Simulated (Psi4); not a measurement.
# SSi (silylene, thioxo-) at SVWN-RPA/def2-SVP (density fitting, force field UFF)

Wanted: a geometry optimisation of SSi (silylene, thioxo-). 

Program for the calculation: Psi4 1.11.

## 1. The structure to begin with

SSi: 2 atoms, total charge 0, spin state singlet. As SMILES, `[Si-]#[S+]`. Geometry: embedded from SMILES. The run starts from this shape.

Bond lengths: Si1–S2 1.660 Å.

## 2. A geometry optimisation at SVWN-RPA/def2-SVP (density fitting, force field UFF)

run.py

```python
import psi4
from rdkit import Chem
from rdkit.Chem import AllChem

psi4.set_memory('1600 MB')
psi4.set_num_threads(1)
psi4.core.set_output_file('psi4.out', False)

rd = Chem.AddHs(Chem.MolFromSmiles('[Si-]#[S+]'))
AllChem.EmbedMolecule(rd, randomSeed=10)
AllChem.UFFOptimizeMolecule(rd, maxIters=2000)
atoms = '\n'.join(Chem.MolToXYZBlock(rd).splitlines()[2:])
m = psi4.geometry('0 1\n' + atoms + '\nsymmetry c1')

psi4.set_options({
    'basis': 'def2-SVP',
    'geom_maxiter': 60,
})

e_tot, wfn = psi4.optimize("svwn", return_wfn=True)
print(f'svwn energy: {e_tot:.10f} Eh')
print(m.to_string(dtype='xyz', units='Angstrom'))
```

Launch:

```bash
$ python run.py
```

psi4.out:

```text
gradient() will perform analytic gradient computation.

   => Loading Basis Set <=

    Name: DEF2-SVP
    Role: ORBITAL
    Keyword: BASIS

         ---------------------------------------------------------
                                   SCF
                              RKS Reference
                        1 Threads,   1525 MiB Core
         ---------------------------------------------------------

  ==> Geometry <==

    Molecular point group: c1
    Full point group: C_inf_v

    Geometry (in Angstrom), charge = 0, multiplicity = 1:

       Center              X                  Y                   Z               Mass
    ------------   -----------------  -----------------  -----------------  -----------------
         SI           0.000000000000     0.000000000000     0.885104123928    27.976926534650
         S            0.000000000000     0.000000000000    -0.774503876072    31.972071174400

  Running in c1 symmetry.

  Rotational constants: A = ************  B =      0.41020  C =      0.41020 [cm^-1]
  Rotational constants: A = ************  B =  12297.51364  C =  12297.51364 [MHz]
  Nuclear repulsion =   71.423911664730468

  Charge       = 0
  Multiplicity = 1
  Electrons    = 30
  Nalpha       = 15
  Nbeta        = 15

  ==> Algorithm <==

[... 122 lines left out ...]
   @DF-RKS iter SAD:  -685.60961031336512   -6.85610e+02   0.00000e+00
[... 54 lines left out ...]
    Total Energy =                       -685.4950616883895691
[... 253 lines left out ...]
  Energy and wave function converged.
[... 216 lines left out ...]
   @DF-RKS iter   0:  -685.53794162968165   -6.85538e+02   7.55717e-03
[... 47 lines left out ...]
 Dipole Y            :         -0.0000000            0.0000000           -0.0000000
[... 188 lines left out ...]
  @DF-RKS Final Energy:  -685.56658039669924
[... 194 lines left out ...]
   @DF-RKS iter   2:  -685.56584084133533    1.23329e-03   1.15240e-03 DIIS/ADIIS
[... 86 lines left out ...]
    Weights Tolerance      =       1.00E-15
[... 152 lines left out ...]
    Two-Electron Energy =                 370.3867418565488379
[... 175 lines left out ...]
   @DF-RKS iter   6:  -685.56737249881348   -7.36691e-11   9.12329e-09 DIIS
[... 189 lines left out ...]
   @DF-RKS iter   0:  -685.56684063062528   -6.85567e+02   1.01470e-04
[... 107 lines left out ...]
    Weights Tolerance      =       1.00E-15
[... 33 lines left out ...]
	                                 ==> Convergence Check <==

	Measures of convergence in internal coordinates in au.

	Criteria marked as inactive (o), active & met (*), and active & unmet ( ).

	----------------------------------------------------------------------------------------------
	   Step    Total Energy     Delta E     Max Force     RMS Force      Max Disp      RMS Disp
	----------------------------------------------------------------------------------------------
	  Convergence Criteria     1.00e-06 *    3.00e-04 *             o    1.20e-03 *             o
	----------------------------------------------------------------------------------------------
	     8    -685.56737430   -1.80e-06      1.73e-04 *    1.73e-04 o    5.09e-04 *    5.09e-04 o  ~
	----------------------------------------------------------------------------------------------

Next Geometry in Ang
	Fragment 1 (Ang)

	   Si   0.0000000000   0.0000000000   1.0376826443
	    S   0.0000000000   0.0000000000  -0.9080334064

    Final optimized geometry and variables:
    Molecular point group: c1
    Full point group: C_inf_v

    Geometry (in Angstrom), charge = 0, multiplicity = 1:

    SI           0.000000000000     0.000000000000     1.037548082224
    S            0.000000000000     0.000000000000    -0.907898844407

[set-up sections that repeat, and orbital energies of the middle runs, are left out above]
```

On the terminal:

```text
[19:59:15] UFFTYPER: Warning: hybridization set to SP3 for atom 0
[19:59:15] UFFTYPER: Unrecognized charge state for atom: 0
[19:59:15] UFFTYPER: Unrecognized charge state for atom: 1
[19:59:15] UFFTYPER: Unrecognized atom type: S_1+6 (1)
[19:59:15] UFFTYPER: Warning: hybridization set to SP3 for atom 0
[19:59:15] UFFTYPER: Unrecognized charge state for atom: 0
[19:59:15] UFFTYPER: Unrecognized charge state for atom: 1
[19:59:15] UFFTYPER: Unrecognized atom type: S_1+6 (1)
Some dependencies such as QCElemental have not yet finished migration to pydantic v2. If issues are encountered please downgrade pydantic or upgrade QCElemental as appropriate
	Change in internal coordinate of 5.07e-01 exceeds limit of 5.00e-01.
	Skipping Hessian update for step 1.
Optimizer: Optimization complete!
svwn energy: -685.5673743009 Eh
2
0 1 SSi
Si                    0.000000000000     0.000000000000     1.037548082224
S                     0.000000000000     0.000000000000    -0.907898844407
```

Wall time 6.3 s (1 thread of Intel Xeon Platinum 8488C (Sapphire Rapids), shared host); peak memory 0.28 GiB.

Step by step:

```
step  energy from the first frame kept (eV)  largest force (eV/Å)
   0                                 0.0000               17.0825
   1                                -1.4047                7.5847
   2                                -1.8644                2.8216
   3                                -1.9461                1.2123
   4                                -1.9629                0.5581
   5                                -1.9672                0.1734
   6                                -1.9677                0.0553
   7                                -1.9677                0.0090
```

After the run. Bond lengths: Si1–S2 1.945 Å.

## 3. Outcome

At SVWN-RPA/def2-SVP (density fitting, force field UFF):

| quantity | value |
| --- | --- |
| total energy at the end | -685.56737 Eh |
| dipole moment | 1.29 D |
| HOMO energy | -7.41 eV |
| LUMO energy | -3.58 eV |
| HOMO–LUMO gap | 3.83 eV |
| bond length | 1.945 Å |

What this shows: At the final geometry: Bond lengths: Si1–S2 1.945 Å. The optimisation took 8 steps and changed the energy by -1.968 eV.
